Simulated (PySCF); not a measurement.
Broadened absorption spectrum of 1,3,5-trioxane

Species: 1,3,5-trioxane, C₃H₆O₃.
Bonds: C1–O2, O2–C3, C3–O4, O4–C5, C5–O6, C1–O6. Hydrogens: H7, H8 on C1; H9, H10 on C3; H11, H12 on C5.

Method used: TDDFT CAM-B3LYP/def2-SVPD, vertical, gas phase, core orbitals frozen in the response (PySCF 2.14.0, density-fitted response routines). One conformer (not necessarily the lowest) at the PBE0-D3(BJ)/def2-SVP geometry, without solvent, vibrations or thermal averaging.

Each state is given a Gaussian of 0.4 eV full width at half maximum, with ε(max) = 2.175×10⁸ f / Δν̃ (Δν̃ the width in cm⁻¹). The cross-section is σ = 3.8235×10⁻²¹ ε cm², given in Mb (10⁻¹⁸ cm²). The width is an assumption, not a result. The curve ends short of the highest state used, and states not computed would add to its high-energy end.

(λ (nm), σ (Mb)): (144.0, 39.45), (144.9, 30.09), (145.9, 20.48), (146.8, 13.87), (147.8, 9.37), (148.7, 7.70), (149.7, 7.86), (150.6, 9.06), (151.6, 10.74), (152.5, 11.90), (153.5, 12.32), (154.4, 11.77), (155.4, 10.27), (156.3, 8.42), (157.2, 6.45), (158.2, 4.43), (159.1, 2.95), (160.1, 1.75), (161.0, 1.02), (162.0, 0.53), (162.9, 0.27), (163.9, 0.12), (164.8, 0.06), (165.8, 0.02)

Problem. Where are the band maxima, and which computed states make them?

Solution. 153 nm (8.08 eV), ε about 3200, made up of S1 (99%) (ε in L mol⁻¹ cm⁻¹; maxima over ε = 5, shares over 10%). At its high-energy end, 8.61 eV, the curve is still rising (ε about 10000, from S4). The states used: S1 8.08 eV (f 0.047); S2 8.39 eV (f 0.0006); S3 8.39 eV (f 0.0006); S4 8.72 eV (f 0.168); S5 8.89 eV (f 0.030); S6 8.89 eV (f 0.030); S7 9.09 eV (f 0.0007); S8 9.09 eV (f 0.0007); S9 9.21 eV (f 0.0044); S10 9.21 eV (f 0.0044).

Problem. Coming from long wavelengths, where does ε first pass 100 L mol⁻¹ cm⁻¹?

Solution. At about 162 nm (7.63 eV), 0.45 eV below S1.

Problem. What would ε be at 8.08 eV, the highest of these maxima, with half the width (0.2 eV)?

Solution. About 6400 L mol⁻¹ cm⁻¹ against 3220, a factor of about 1.98; a lone state at its own centre would give exactly 2.

The vertical ionisation energy (ΔSCF) is 10.67 eV, 1.46 eV above S10.

The TDDFT CAM-B3LYP/def2-SVPD run behind this (12 atoms in its input) took 1.7 min of wall time on one thread (processor not recorded).
